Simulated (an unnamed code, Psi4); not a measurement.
Species: trifluoromethane, CHF3 (charge 0, singlet). SMILES: FC(F)F
Structure (B3LYP-D3(BJ)/def2-TZVP (unnamed code) minimum search):
```xyz
5

C      0.0005     0.0013     0.3394
H      0.0023     0.0053     1.4297
F      0.0060     1.2554    -0.1331
F      1.0843    -0.6338    -0.1277
F     -1.0909    -0.6231    -0.1243
```

B3LYP/STO-3G beside other levels, property by property. Conventions: spin-orbit terms left out; frozen cores in correlated levels; each state is the SCF solution reached for its charge and spin; UHF or UKS for open shells; dispersion terms only where a functional's name holds one; atomisation electronic, to ground-state atoms; six Cartesian d functions in 6-31G* and its kin unless marked 5d; 6-311+G** with 5d; non-relativistic. CBS(X,Y): correlation extrapolated as X^-3; Hartree-Fock from the larger set. [CCSD(T)-MP2]/basis is that difference in the basis named. Ab initio and DFT rows: single points at B3LYP-D3(BJ) geometries (unnamed code), with unscaled harmonic terms from B3LYP/6-31G* at its own minima, enthalpies of formation by atomisation with measured atoms. Sets without +, aug- or the D of def2-TZVPD hold no diffuse functions, which anions need. Levels can end on unlike triplets.

Measured values: Active Thermochemical Tables 1.112 (ions: stationary electron), as tabulated in the package chemicals; NIST CCCBDB, as tabulated in the package chemicals; they hold spin-orbit and core effects, anharmonicity. Coupled cluster (unnamed code) is a level with limits of its own, used here on species with T1 under 0.025 (0.045 for open shells) and stable references: (a) RI-MP2/CBS(aug-cc-pVTZ,aug-cc-pVQZ)+[CCSD(T)-MP2]/aug-cc-pVTZ; (b) CCSD(T)/CBS(cc-pVTZ,cc-pVQZ).

```
property                                                                  B3LYP/STO-3G (unnamed code)  B3LYP/6-31G* (unnamed code)  B3LYP/6-311+G** (unnamed code)  wB97X-D/6-31G* (Psi4)            to compare with
------------------------------------------------------------------------  ---------------------  ---------------------  ------------------------  ---------------------  -------------------------
atomisation energy (kcal/mol)                                                             462.1                  459.8                     444.3                  461.5  458.7 coupled cluster (b)
deprotonation enthalpy (C-H bond) at 298 K, to F[C-](F)F + H+ (kcal/mol)                  481.3                  401.6                     373.5                  402.1  379.6 coupled cluster (a)
enthalpy of formation at 298 K (kcal/mol)                                                -170.7                 -168.4                    -152.8                 -170.1            -166.3 measured
size of the dipole moment (D)                                                              0.77                   1.43                      1.76                   1.51              1.65 measured
C-H bond dissociation enthalpy at 298 K, to F[C](F)F + H atom (kcal/mol)                  101.2                  102.7                     103.7                  103.4             106.5 measured
C-F bond dissociation enthalpy at 298 K, to F[CH]F + F atom (kcal/mol)                    102.9                  125.9                     118.8                  127.9  128.4 coupled cluster (a)
```

As the rows show:
- atomisation energy: B3LYP/STO-3G lies 3.4 kcal/mol above coupled cluster.
- deprotonation enthalpy (C-H bond) at 298 K, to F[C-](F)F + H+: B3LYP/STO-3G lies 101.7 kcal/mol above coupled cluster.
- enthalpy of formation at 298 K: B3LYP/STO-3G lies 4.4 kcal/mol below the measured value.
- size of the dipole moment: B3LYP/STO-3G lies 0.88 D below the measured value.
- C-H bond dissociation enthalpy at 298 K, to F[C](F)F + H atom: B3LYP/STO-3G lies 5.3 kcal/mol below the measured value.
- C-F bond dissociation enthalpy at 298 K, to F[CH]F + F atom: B3LYP/STO-3G lies 25.5 kcal/mol below coupled cluster.

The properties are those with a value to compare with, at most eight drawn at random. No case is left out for the size of its miss. Left out are saddle points of the reference geometry, anions that the best level run finds unbound, excited spin states, species near biochemistry, cases with under five habitual levels, runs that failed or whose electronic state is in doubt, and table entries that another table contradicts.
